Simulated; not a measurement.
Write a Python script for the program, Python API that makes harmonic frequencies at the relaxed geometry of C₃H₄N, SMILES C[CH]C#N. Use (for the species named): B3LYP, 6-31G* basis, multiplicity 2.

```xyz
8

C    -0.8917    0.3183   -0.0044
C     0.1831   -0.7168    0.2937
C     1.5189   -0.1161    0.2148
N     2.5730    0.3574    0.1528
H    -0.8386    1.1487    0.7315
H    -1.8908   -0.1589    0.0724
H    -0.7663    0.7240   -1.0314
H     0.1124   -1.5566   -0.4294
```

`run_freq.py`
```python
import warnings

import dft
import numpy as np


def main() -> None:
    warnings.simplefilter("ignore", dft.DeckWarning)

    molecule = (
        dft.Crystal.molecule()
        .atom("C", [-0.8917, 0.3183, -0.0044])
        .atom("C", [0.1831, -0.7168, 0.2937])
        .atom("C", [1.5189, -0.1161, 0.2148])
        .atom("N", [2.573, 0.3574, 0.1528])
        .atom("H", [-0.8386, 1.1487, 0.7315])
        .atom("H", [-1.8908, -0.1589, 0.0724])
        .atom("H", [-0.7663, 0.724, -1.0314])
        .atom("H", [0.1124, -1.5566, -0.4294])
    )

    base = (
        molecule.calculation()
        .basis(gaussian="6-31G*")
        .functional("B3LYP")
        .spin("collinear", total=1)
    )
    symbols = [site.symbol for site in molecule.cartesian_sites]
    start = np.array([site.position_ang for site in molecule.cartesian_sites], dtype=float)
    data = base.relax(force_tolerance=0.003, max_steps=100).run(threads=1, pin="off").report
    end = np.array(data["positions_ang"])

    print("final positions (A) and the move of each atom")
    for symbol, xyz, old in zip(symbols, end, start):
        print(f"{symbol:2s} {xyz[0]:10.5f} {xyz[1]:10.5f} {xyz[2]:10.5f}   {np.linalg.norm(xyz - old):7.4f}")

    minimum = dft.Crystal.molecule()
    for symbol, xyz in zip(symbols, end):
        minimum = minimum.atom(symbol, xyz.tolist())
    vibrating = minimum.calculation()
    vibrating = vibrating.basis(gaussian="6-31G*")
    vibrating = vibrating.functional("B3LYP")
    vibrating = vibrating.spin("collinear", total=1).phonons(temperatures=(298.15, 498.15, 100))
    vib = vibrating.run(threads=1, pin="off").report["vibrations"]
    sums = vib["harmonic_sums"]
    modes = [m["omega_inv_cm"] for m in sums["modes_at_gamma"] if m["rigid_motion"] == "no"]
    print("frequencies (1/cm):", " ".join(f"{w:.0f}" for w in modes))
    print("imaginary modes:", sum(w < 0 for w in modes), " zero-point energy:", round(sums["zero_point_energy_ev"], 4), "eV")
    print("T (K)   F_vib (eV)   S_vib (meV/K)   C_vib (meV/K)")
    for row in zip(sums["temperatures_k"], sums["vibrational_free_energy_ev"], vib["entropy_ev_per_k"], vib["heat_capacity_ev_per_k"]):
        print(f"{row[0]:6.1f} {row[1]:11.4f} {1000 * row[2]:13.4f} {1000 * row[3]:15.4f}")


if __name__ == "__main__":
    main()
```

Output of `python run_freq.py`:
```text
final positions (A) and the move of each atom
C    -0.91644    0.34560   -0.05244    0.0605
C     0.28942   -0.53261   -0.17003    0.5102
C     1.54878   -0.15889    0.27624    0.0806
N     2.61489    0.16322    0.65606    0.5410
H    -0.67872    1.30071    0.42166    0.3804
H    -1.70116   -0.14970    0.53653    0.5015
H    -1.34811    0.54656   -1.04304    0.6084
H     0.19133   -1.51489   -0.62497    0.2150
frequencies (1/cm): 82 223 425 575 590 867 1010 1112 1153 1400 1432 1500 1519 2152 3027 3070 3149 3197
imaginary modes: 0  zero-point energy: 1.6417 eV
T (K)   F_vib (eV)   S_vib (meV/K)   C_vib (meV/K)
 298.1      1.5946        0.3485          0.3944
 398.1      1.5531        0.4818          0.5328
 498.1      1.4982        0.6150          0.6574
```

What to keep in mind:
- The frequencies are harmonic and unscaled, in a modest basis. The result belongs to the one conformer reached from this start, and soft torsions count as harmonic oscillators.
- The species is open-shell (spin multiplicity 2).
- b3lyp holds the VWN-RPA fit, as in Gaussian; the form of ORCA and Turbomole is b3lyp5.
- The whole script took 2.5 min on 1 thread of Arm Neoverse V2, on a shared host, peak memory 0.23 GiB.

(Lines on the test bed's own set-up are left out of the output.)
